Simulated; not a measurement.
## Telling isomers of CH3NaSi apart by their spectra

These gas-phase data were calculated for one isomer of CH3NaSi at B3LYP-D4/def2-TZVP (harmonic, unscaled wavenumbers; equilibrium rotational constants with average atomic masses):

| Quantity | Value |
| --- | --- |
| rotational constants | 15.23, 3.189, 2.679 GHz |
| all wavenumbers above 1500 cm⁻¹ | 3084, 3040, 2958 |

Candidates:

(1) `C=[SiH][Na]`, a singlet
(2) `C[Si][Na]`, a singlet

Q: Which candidate do the data belong to?

A: Candidate (2). No mode falls between 2000 and 2380 cm⁻¹, where the Si–H stretch of (1) would stand.

The same quantities for all candidates:

|  | rotational constants (GHz) | wavenumbers above 1500 cm⁻¹ | E above the lowest, B3LYP-D4/def2-TZVP (kcal/mol) |
| --- | --- | --- | --- |
| (1) | 24.98, 3.166, 2.81 | 3183, 3108, 2080 | 0.0 |
| (2) | 15.23, 3.189, 2.679 | 3084, 3040, 2958 | 13.9 |

Harmonic stretches to hydrogen usually lie a few per cent above observed fundamentals. Each candidate is one conformer. Programs: an electronic-structure code.

Timing: 4 timed runs behind this (inputs of 6 atoms) needed 14 to 39 s of wall time each, on 2 threads of Arm Neoverse V2. Launch command: `dft run input.yaml --threads 2 --pin off --max-ram 4350MiB --events-out events.jsonl --progress --plain --runs-dir runs`. The hosts were shared, and the program was a development build.
